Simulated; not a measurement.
# Structure relaxation of ZnCd2

Level of theory: DFT PBE, scalar-relativistic, plane waves, PAW. Cutoff 420 eV, Γ-centred k mesh, Gaussian smearing, no spin polarisation in the final step.

ZnCd2 was placed on the AlB2 structure type (P6/mmm, No. 191), with Zn in place of Al, Cd in place of B, at a guessed volume.

```yaml
crystal:
  lattice:
    - [3.95707, 0.00000, 0.00000]
    - [-1.97854, 3.42692, 0.00000]
    - [0.00000, 0.00000, 4.27259]
  atoms:
    - { symbol: Zn, position: [0.00000, 0.00000, 0.00000] }
    - { symbol: Cd, position: [0.33333, 0.66667, 0.50000] }
    - { symbol: Cd, position: [0.66667, 0.33333, 0.50000] }
```

Steps on the 6×6×4 mesh (3 atoms). 12 of 16 steps are shown, and the free energy counts from the last. Trial steps that were taken back and renewals of the plane-wave basis can be among the rows.

| step | ΔF (meV/atom) | V (Å³/atom) | P (GPa) |
| --- | --- | --- | --- |
| 1 | 1199.2 | 19.31 | 35.53 |
| 2 | 691.3 | 21.18 | 18.85 |
| 4 | 227.8 | 23.30 | 2.65 |
| 5 | 176.4 | 23.07 | 0.06 |
| 6 | 167.4 | 22.65 | -0.33 |
| 8 | 105.9 | 21.15 | -1.11 |
| 9 | 68.9 | 20.10 | -0.55 |
| 11 | 25.8 | 19.94 | 3.58 |
| 12 | 15.2 | 20.42 | 2.10 |
| 13 | 0.8 | 21.49 | 0.01 |
| 15 | 0.6 | 21.56 | -0.01 |
| 16 | 0.0 | 21.56 | -0.04 |

Steps on the 6×6×6 mesh (3 atoms). 4 of 4 steps are shown, and the free energy counts from the last.

```json
{"step": "1", "ΔF (meV/atom)": "19.0", "V (Å³/atom)": "21.56", "P (GPa)": "0.64"}
{"step": "2", "ΔF (meV/atom)": "0.4", "V (Å³/atom)": "21.77", "P (GPa)": "-0.17"}
{"step": "3", "ΔF (meV/atom)": "0.0", "V (Å³/atom)": "21.62", "P (GPa)": "0.06"}
{"step": "4", "ΔF (meV/atom)": "0.0", "V (Å³/atom)": "21.62", "P (GPa)": "0.05"}
```

A final relaxation ran on a 9×9×14 mesh. The relaxed crystal, P6/mmm (No. 191):

```
Zn Cd
1.0
     5.09562    0.00000    0.00000
    -2.54781    4.41294    0.00000
     0.00000    0.00000    2.89783
Zn Cd
1 2
Direct
  0.00000 0.00000 0.00000
  0.33333 0.66667 0.50000
  0.66667 0.33333 0.50000
```

| Item | Value |
| --- | --- |
| Volume per atom | 21.72 Å³ |
| Density | 7.40 g/cm³ |
| Energy over the elements | 0.16 eV/atom |
| Gap on the 9×9×14 mesh | 0 eV (a metal) |

Formation energies are uncorrected and refer to the elements' standard structures at the same level.

The final run used a 9×9×14 mesh on its 3-atom cell and 0.10 eV smearing. For metals, differences of a few meV/atom aren't resolved.

A structure relaxed within its symmetry needn't be a true minimum.

Run times: 6 timed runs behind this (inputs of 2 to 3 atoms) took 1.8 to 33 s of wall time each (median 11 s), on one thread (processor not recorded). Among them: PBE single point, 1.8 s; PBE cell relaxation (3 runs), 11 to 33 s each. Each time covers all that its run computed. The program was a development build.
